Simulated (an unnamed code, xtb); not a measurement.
Two structures of C2O2−

Structure I: the doublet with the links of `O=C=[C][O-]`. Structure II: a doublet given by its coordinates. Both are isolated ions in the gas phase, relaxed with PBE0-D3(BJ)/def2-SVPD.

I (Å):

```yaml
atoms:
  - { symbol: C, position_ang: [0.9480, -0.0527, 0.1684] }
  - { symbol: C, position_ang: [-0.1154, -0.6896, 0.5029] }
  - { symbol: O, position_ang: [1.8415, 0.4862, -0.4963] }
  - { symbol: O, position_ang: [-1.0090, -1.2285, 1.1675] }
```

II (Å):

```xyz
4

C    -2.3027   -2.2535    3.1713
C    -1.3001   -2.1880    2.1983
O    -0.3083   -1.7301    1.6543
O    -2.0957   -3.2323    1.9136
```

Close contacts (Å): C1–C2 1.40, C1–O4 1.61, C2–O3 1.22, C2–O4 1.34.

Runs give these differences E(II) − E(I): GFN2-xTB +1.555 eV; HF/STO-3G +1.077 eV (at GFN2-xTB geometries); r2SCAN-D4/def2-SVPD +1.369 eV (at GFN2-xTB geometries).

Q: Estimate E(II) − E(I) at the level CCSD(T)/def2-SVPD + ΔMP2/def2-TZVPPD.

A: Calculated at CCSD(T)/def2-SVPD + ΔMP2/def2-TZVPPD: E(II) − E(I) = +1.133 eV, so structure I lies lower.

The same difference at several levels:

| level | geometry | E(II) − E(I) (eV) | departure from the last row (eV) | job, with rough time for the two |
| --- | --- | --- | --- | --- |
| GFN2-xTB | GFN2-xTB | +1.555 | +0.422 | optimisation |
| HF/STO-3G | GFN2-xTB | +1.077 | −0.056 | single point, 1.3 s |
| r2SCAN-D4/def2-SVPD | GFN2-xTB | +1.369 | +0.236 | single point, 7.8 s |
| PBE0-D3(BJ)/def2-SVPD | PBE0-D3(BJ)/def2-SVPD | +1.384 | +0.251 | optimisation, 2.2 min |
| HF/def2-SVPD | PBE0-D3(BJ)/def2-SVPD | +1.040 | −0.092 | part of the CCSD(T) run |
| MP2/def2-SVPD | PBE0-D3(BJ)/def2-SVPD | +1.344 | +0.212 | part of the CCSD(T) run |
| CCSD(T)/def2-SVPD | PBE0-D3(BJ)/def2-SVPD | +1.260 | +0.128 | single point |
| CCSD(T)/def2-SVPD + ΔMP2/def2-TZVPPD | PBE0-D3(BJ)/def2-SVPD | +1.133 |  | single point, 1.9 min |

None of the levels shown reverses the order. The largest departure from CCSD(T)/def2-SVPD + ΔMP2/def2-TZVPPD is that of GFN2-xTB, 0.422 eV. The last row adds to CCSD(T) the change of the MP2 difference between the two basis sets, here −0.128 eV.

With harmonic frequencies from PBE0-D3(BJ)/def2-SVPD (ideal gas, rigid rotor, one conformer each, 298.15 K, 1 atm): on the last row, ΔE + ΔZPE = +1.142, ΔH = +1.122, ΔG = +1.107 eV.

Open shells are spin-unrestricted, with notable spin contamination under HF/STO-3G. The correlated steps freeze 4 core orbitals. Run with the unnamed code, xtb 6.7.1; the last row on 1 thread of Intel(R) Xeon(R) Processor @ 2.50GHz (Skylake/Cascade Lake) on a shared host.

Wall time of the runs with 4 atoms in the input: unnamed code (12 runs), 0.51 to 88 s each. They ran on one thread of Intel Xeon at 2.5 GHz (Skylake/Cascade Lake). Each time covers all that its run computed. The machines were shared, so the times are rough. The unnamed code was a development build.
